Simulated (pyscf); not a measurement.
Thermochemistry of product channels of Cl–GaH–Cl + silanol (HO–SiH₃) on the singlet surface, in kJ/mol, from ωB97M-D3(BJ)/def2-TZVP energies (ideal gas, 1 atm, RRHO with modes under 100 cm⁻¹ raised to 100, one conformer, R ln 2 for chiral ones without a mode under 150 cm⁻¹). Structures and frequencies: ωB97X-D3(BJ)/def2-SVP in PySCF.

```
products                                    ΔE  ΔH(298 K)  ΔG(600 K)  ΔG(900 K)
---------------------------------------  -----  ---------  ---------  ---------
hydrogen chloride (HCl) + H₃Si–O–GaH–Cl  +41.6      +36.2      +43.7      +46.1
H₃Si–O–Ga(Cl)–Cl + hydrogen (H₂)         -36.9      -45.7      -24.3      -16.8
```

These are energies of the channels, which say nothing of barriers. The structures of H₃Si–O–GaH–Cl and H₃Si–O–Ga(Cl)–Cl each keep one small imaginary mode (29i and 13i cm⁻¹), so they aren't strict minima; these modes too are counted as 100 cm⁻¹. Elements up to Kr have no core potential and no relativistic terms here.
